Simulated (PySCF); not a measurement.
C3H6S2.
Numbering: `[CH3:1][C:2](=[S:3])[CH2:4][SH:5]` (hydrogens: H6, H7, H8 on C1; H9, H10 on C4; H11 on S5)

Geometry (GFN2-xTB, Å), atoms numbered from 1 in this order:
```xyz
11
C3H6S2 angstrom
C     -1.4139   -0.1410   -0.3295
C     -0.2505   -0.2246    0.5906
S     -0.3946   -0.0895    2.2043
C      1.0880   -0.4068   -0.0316
S      1.6018    1.1579   -0.8539
H     -1.2111    0.5700   -1.1306
H     -1.5835   -1.1147   -0.7924
H     -2.3109    0.1553    0.2064
H      1.8477   -0.6706    0.7028
H      1.0676   -1.1400   -0.8385
H      1.5647    1.9066    0.2464
```

Vertical excitations from PySCF (density fitting, frozen core in the response, grid level 2 and gas phase unless stated; continuum runs use non-equilibrium linear response for the excitations) on a GFN2-xTB geometry. Reference run:

```tsv
settings	S1, eV (f)	S2, eV (f)	S3, eV (f)	S4, eV (f)	S5, eV (f)	S6, eV (f)	T1, eV (Tamm–Dancoff)	mean α (au)
PBE0/def2-SVPD, full TDDFT, 6 singlets	2.48 (0.001)	3.86 (0.017)	5.45 (0.122)	5.63 (0.145)	5.96 (0.064)	6.07 (0.011)	2.00	81.1
```

Question: What do these settings give: (1) PBE0/def2-SVPD, start guess sap, TDA, 12 singlets; (2) BHandHLYP/aug-pcSseg-1, IEF-PCM acetone, grid level 4, start guess huckel, full TDDFT, 12 singlets; (3) BP86/pcSseg-1, fitting basis def2-universal-jkfit, TDA, 3 singlets; (4) HF/pcSseg-1, IEF-PCM acetonitrile, start guess vsap, fitting basis def2-universal-jkfit, TDHF, 3 singlets?

Answer: 
```
                                                                                                 settings    S1, eV (f)    S2, eV (f)    S3, eV (f)    S4, eV (f)    S5, eV (f)    S6, eV (f)  T1, eV (Tamm–Dancoff)  mean α (au)
                                                        PBE0/def2-SVPD, start guess sap, TDA, 12 singlets  2.51 (0.001)  3.88 (0.020)  5.53 (0.034)  5.83 (0.190)  5.99 (0.126)  6.08 (0.030)                   2.00         81.1
       BHandHLYP/aug-pcSseg-1, IEF-PCM acetone, grid level 4, start guess huckel, full TDDFT, 12 singlets  2.85 (0.001)  4.57 (0.026)  5.52 (0.380)  5.94 (0.024)  6.16 (0.094)  6.44 (0.005)                   2.43        112.2
                                       BP86/pcSseg-1, fitting basis def2-universal-jkfit, TDA, 3 singlets  2.38 (0.002)  3.12 (0.017)  4.90 (0.010)             –             –             –                   1.88         68.9
HF/pcSseg-1, IEF-PCM acetonitrile, start guess vsap, fitting basis def2-universal-jkfit, TDHF, 3 singlets  3.32 (0.000)  5.72 (0.347)  5.92 (0.075)             –             –             –                   2.85         84.6
```

(1) S1 moves by +0.03 eV. (2) S1 moves by +0.37 eV; functional, basis and environment change together, so the shift can't be laid on one. (3) S1 moves by -0.10 eV; functional, basis and response scheme change together, so the shift can't be laid on one. (4) S1 moves by +0.84 eV; functional, basis and environment change together, so the shift can't be laid on one. States are counted by energy in each run and needn't keep their character from row to row.

Question: Give the leading configurations of S1 (H = HOMO, L = LUMO) and the HOMO–LUMO gap of each run.

Answer: 
| settings | S1 configurations (weight) | S1 (eV) | orbital gap (eV) | S1 − gap (eV) |
| --- | --- | --- | --- | --- |
| PBE0/def2-SVPD, full TDDFT, 6 singlets | H→L 0.99 | 2.48 | 4.20 | -1.72 |
| PBE0/def2-SVPD, start guess sap, TDA, 12 singlets | H→L 0.99 | 2.51 | 4.20 | -1.69 |
| BHandHLYP/aug-pcSseg-1, IEF-PCM acetone, grid level 4, start guess huckel, full TDDFT, 12 singlets | H→L 0.96 | 2.85 | 6.50 | -3.65 |
| BP86/pcSseg-1, fitting basis def2-universal-jkfit, TDA, 3 singlets | H→L 1.00 | 2.38 | 2.13 | +0.25 |
| HF/pcSseg-1, IEF-PCM acetonitrile, start guess vsap, fitting basis def2-universal-jkfit, TDHF, 3 singlets | H→L 0.94 | 3.32 | 10.97 | -7.65 |

Geometry: GFN2-xTB, one conformer.

Time and hardware: 5 timed runs behind this (inputs of 11 atoms) took 3.8 to 46 s of wall time each (median 13 s), on one thread of Arm Neoverse V2. Of these: TDDFT HF/pcSseg-1, 3.8 s; TDDFT PBE0/def2-SVPD, 13 s; TDDFT BHandHLYP/aug-pcSseg-1, 46 s. The times give a sense of scale, and aren't a controlled comparison. The hosts were shared with other jobs, which can slow a run.
